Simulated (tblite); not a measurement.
C₄H₁₁P.
Structure used (GFN2-xTB), in Å, numbered top down from 1:
```xyz
16
C4H11P angstrom
C      2.7051    0.2344   -0.4017
C      1.3495   -0.4581   -0.3565
P      0.1488    0.4609    0.7349
C     -1.3972   -0.4542    0.2347
C     -2.6497    0.2430    0.7485
H      3.1180    0.3291    0.6004
H      3.4040   -0.3356   -1.0113
H      2.6120    1.2324   -0.8261
H      0.9352   -0.5546   -1.3640
H      1.4598   -1.4640    0.0609
H     -0.0413    1.5298   -0.1557
H     -1.3299   -1.4592    0.6630
H     -1.4332   -0.5526   -0.8540
H     -2.6158    0.3383    1.8317
H     -2.7334    1.2419    0.3245
H     -3.5395   -0.3227    0.4775
```

Calculated harmonic vibrations of the isolated species, GFN2-xTB (tblite), most abundant isotopes, no scaling. Against measured fundamentals such values can be off by several per cent, at times by over 20. Modes of hydrogen on phosphorus can be 10 to 20 % off. One conformer, not necessarily the lowest.

Problem. How many normal modes are there?

Solution. 16 atoms, non-linear: 3N − 6 = 42.

Problem. What is the point group of the computed structure, and how do the modes divide by symmetry?

Solution. Cs. The vibrations span 22 a′ + 20 a″.

Problem. How many distinct wavenumbers does the calculation give?

Solution. 42: Cs has no degenerate species.

Problem. How many fundamentals are allowed in the infrared by symmetry?

Solution. 42 of 42: in Cs every mode is allowed. All fundamentals are allowed in the Raman spectrum.

Problem. What thermal excitation has the softest real mode at 500 K?

Solution. θ = hcν̃/k = 93 K for 64.3 cm⁻¹, so N1/N0 = 0.83 and ⟨v⟩ = 1/(exp(θ/T) − 1) = 4.9.

Hardware: one thread of an x86-64 server (shared host). This covers the Hessian and the dipole derivatives.
